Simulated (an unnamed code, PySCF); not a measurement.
System: CH$_{4}$BO, charge 0, multiplicity 2. It need not be the lowest isomer of its formula. SMILES: O(C)[BH]
Structure (B3LYP-D3(BJ)/def2-TZVP (unnamed code) minimum search):
```
C
H 1 1.0889
H 1 1.0889 2 109.47
H 1 1.0910 2 110.13 3 121.23
O 1 1.4399 2 108.16 3 -117.64
B 5 1.3201 1 124.81 2 -120.76
H 6 1.2036 5 125.03 1 0.00
```
Charge 0, spin multiplicity 2.


Quantity: enthalpy of formation at 298 K (from the atomisation energy, B3LYP-D3(BJ)/def2-TZVP harmonic zero-point and thermal terms from the unnamed code, and the atoms' enthalpies of formation in the G2/97 table, which holds older values for B and Si; no spin-orbit terms, and no core term in the frozen-core levels), in kcal/mol. Valence correlation only, unless marked. Open shells are spin-unrestricted. Spin-orbit coupling is left out. Non-relativistic. The coupled-cluster limit lacks core correlation, which all-electron functionals hold. CBS marks a two-point X^-3 extrapolation of the correlation energy; Hartree-Fock from the larger set. The bracket is a focal-point correction in the basis named.

| level | program | enthalpy of formation at 298 K (kcal/mol) |
|---|---|---|
| HF-D3(BJ)/def2-TZVPD | PySCF + dftd3 | 128.8 |
| revPBE-D3(BJ)/def2-TZVPD | unnamed code + dftd3 | -3.7 |

Q: Predict the RI-MP2/CBS(aug-cc-pVTZ,aug-cc-pVQZ)+[CCSD(T)-MP2]/aug-cc-pVTZ result (unnamed code).

A: -3.8 kcal/mol, so revPBE-D3(BJ)/def2-TZVPD differs from it by 0.1 kcal/mol.
